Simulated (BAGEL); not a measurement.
**CH2N (SMILES [H]/[C]=N\[H]) at UHF/cc-pVTZ (density fitting with qzvpp-jkfit)**

What is the vertical ionisation energy of CH2N at UHF/cc-pVTZ (density fitting with qzvpp-jkfit)? 

The results are computed with BAGEL 1.2.2.

5 further runs of the same task are left out: 4 that didn't finish, 1 set aside as unsound or not needed.

### 1 The system as given

The species is CH2N (4 atoms), meant as a doublet with charge 0. As SMILES, `[H]/[C]=N\[H]`. Geometry: relaxed at GFN2-xTB.

Bond lengths: C1–N2 1.210 Å, C1–H3 1.081 Å, N2–H4 1.023 Å. Angles: C1–N2–H4 130.6°, N2–C1–H3 137.7°.

### 2 The energy at UHF/cc-pVTZ (density fitting with qzvpp-jkfit)

Contents of input.json:

```json
{ "bagel" : [

{
  "title" : "molecule",
  "basis" : "cc-pvtz.json",
  "df_basis" : "qzvpp-jkfit",
  "angstrom" : "true",
  "geometry" : [
    { "atom" : "C", "xyz" : [       0.385180,      -0.232320,       0.515520 ] },
    { "atom" : "N", "xyz" : [       0.247250,       0.607200,      -0.344340 ] },
    { "atom" : "H", "xyz" : [      -0.141410,      -1.107130,       0.869550 ] },
    { "atom" : "H", "xyz" : [      -0.491010,       0.732250,      -1.040720 ] }
  ]
},

{ "title" : "uhf", "nopen" : 1 },

{ "title" : "print", "file" : "orbitals.molden", "orbitals" : "true" }

]}
```

The basis set cc-pVTZ is read from a file made from the Basis Set Exchange's data (not shown).

Started as:

```
BAGEL_NUM_THREADS=1 BAGEL input.json > input.out
```

The program printed:

```text
* using 1 threads per process

  ===============================================================
  ===============================================================

  *** Geometry ***

  { "atom" : "C", "xyz" : [      0.727885,     -0.439021,      0.974192 ] },
  { "atom" : "N", "xyz" : [      0.467235,      1.147442,     -0.650708 ] },
  { "atom" : "H", "xyz" : [     -0.267226,     -2.092172,      1.643211 ] },
  { "atom" : "H", "xyz" : [     -0.927874,      1.383752,     -1.966676 ] },

  Number of auxiliary basis functions:      188

  Since a DF basis is specified, we compute 2- and 3-index integrals:
    o Being stored without compression. Storage requirement is 0.012 GB

  Number of basis functions:       88
  Number of electrons      :       15

    * METHOD: MOLECULE                             0.04

  *** Open-shell HF ***

  === Nuclear Repulsion ===
    28.4305043189

      * DIIS with orbital gradients will be used.

  === UHF iteration (cc-pvtz.json) ===
      0        -93.31825762          0.04008884           0.01
      1        -93.38336065          0.02796875           0.01
      2        -93.40350278          0.02036289           0.02
      3        -93.42590894          0.00204790           0.02
      4        -93.42679953          0.00104544           0.02
      5        -93.42720200          0.00058107           0.02
      6        -93.42755372          0.00024493           0.02
      7        -93.42772698          0.00010824           0.02
      8        -93.42785190          0.00005779           0.02
      9        -93.42791717          0.00004076           0.02
     10        -93.42797929          0.00003959           0.02
     11        -93.42801823          0.00003592           0.02
     12        -93.42809908          0.00003376           0.02
     13        -93.42812705          0.00003156           0.02
     14        -93.42815927          0.00002301           0.02
     15        -93.42815121          0.00001936           0.02
     16        -93.42816817          0.00001874           0.02
     17        -93.42817132          0.00000957           0.02
     18        -93.42817313          0.00000319           0.02
     19        -93.42817352          0.00000194           0.02
     20        -93.42817373          0.00000074           0.02
     21        -93.42817374          0.00000024           0.02
     22        -93.42817374          0.00000014           0.02
     23        -93.42817374          0.00000009           0.02
     24        -93.42817374          0.00000006           0.02
     25        -93.42817374          0.00000003           0.02
     26        -93.42817374          0.00000001           0.02
     27        -93.42817374          0.00000001           0.02
    * SCF iteration converged.

    * S^2 (UHF) is 0.8074

    * Permanent dipole moment:
           (    0.672641,     0.484957,     0.103649) a.u.

    * METHOD: UHF                                  0.52

    * METHOD: PRINT                                0.01

  ===============================================================
```

It took 0.75 s on 1 thread of Arm Neoverse V2, shared host.

### 3 The singlet cation, same level

Contents of job.json:

```json
{ "bagel": [

{
  "title": "molecule",
  "basis": "cc-pvtz.json",
  "df_basis": "qzvpp-jkfit",
  "angstrom": true,
  "geometry": [
    { "atom": "C", "xyz": [    0.385180,   -0.232320,    0.515520 ] },
    { "atom": "N", "xyz": [    0.247250,    0.607200,   -0.344340 ] },
    { "atom": "H", "xyz": [   -0.141410,   -1.107130,    0.869550 ] },
    { "atom": "H", "xyz": [   -0.491010,    0.732250,   -1.040720 ] }
  ]
},
{
  "title": "hf",
  "charge": 1
},
{
  "title": "print",
  "file": "orbitals.molden",
  "orbitals": true
}

]}
```

The basis set cc-pVTZ is read from a file made from the Basis Set Exchange's data (not shown).

Started as:

```
BAGEL_NUM_THREADS=1 BAGEL job.json > job.out
```

The program printed:

```text
* using 1 threads per process

  ===============================================================
  ===============================================================

  *** Geometry ***

  { "atom" : "C", "xyz" : [      0.727885,     -0.439021,      0.974192 ] },
  { "atom" : "N", "xyz" : [      0.467235,      1.147442,     -0.650708 ] },
  { "atom" : "H", "xyz" : [     -0.267226,     -2.092172,      1.643211 ] },
  { "atom" : "H", "xyz" : [     -0.927874,      1.383752,     -1.966676 ] },

  Number of auxiliary basis functions:      188

  Since a DF basis is specified, we compute 2- and 3-index integrals:
    o Being stored without compression. Storage requirement is 0.012 GB

  Number of basis functions:       88
  Number of electrons      :       15

    * METHOD: MOLECULE                             0.04

  *** RHF ***

  === Nuclear Repulsion ===
    28.4305043189

      * DIIS with orbital gradients will be used.

  === RHF iteration (cc-pvtz.json) ===
      0        -93.01325862          0.02107300           0.01
      1        -93.04041363          0.02134215           0.01
      2        -93.11709179          0.00211809           0.01
      3        -93.11849375          0.00038868           0.01
      4        -93.11856717          0.00019465           0.01
      5        -93.11859115          0.00011880           0.01
      6        -93.11860673          0.00005744           0.01
      7        -93.11861108          0.00001257           0.01
      8        -93.11861124          0.00000777           0.01
      9        -93.11861125          0.00000204           0.01
     10        -93.11861126          0.00000071           0.01
     11        -93.11861126          0.00000018           0.01
     12        -93.11861126          0.00000007           0.01
     13        -93.11861126          0.00000004           0.01
     14        -93.11861126          0.00000003           0.01
     15        -93.11861126          0.00000002           0.01
     16        -93.11861126          0.00000001           0.01
    * SCF iteration converged.

    * Permanent dipole moment:
           (    0.545574,     0.704681,    -0.193485) a.u.

    * METHOD: HF                                   0.15

    * METHOD: PRINT                                0.01

  ===============================================================
```

Run time: 0.36 s. Hardware: 1 thread of Arm Neoverse V2, shared host.

### 4 Outcome

At UHF/cc-pVTZ (density fitting with qzvpp-jkfit):

| quantity | value |
| --- | --- |
| doublet CH2N: total energy | -93.42817 Eh |
| doublet CH2N: dipole moment | 2.12 D |
| doublet CH2N: ⟨S²⟩ | 0.807 |
| singlet cation: total energy | -93.11861 Eh |
| singlet cation: HOMO energy | -22.23 eV |
| singlet cation: LUMO energy | -7.25 eV |
| singlet cation: HOMO–LUMO gap | 14.97 eV |
| vertical ionisation energy (to the singlet cation) | 8.424 eV |

**Reading.** Removing an electron at fixed nuclei costs 8.42 eV (194 kcal/mol). Only the singlet of the ionised species was computed; a triplet could lie lower.
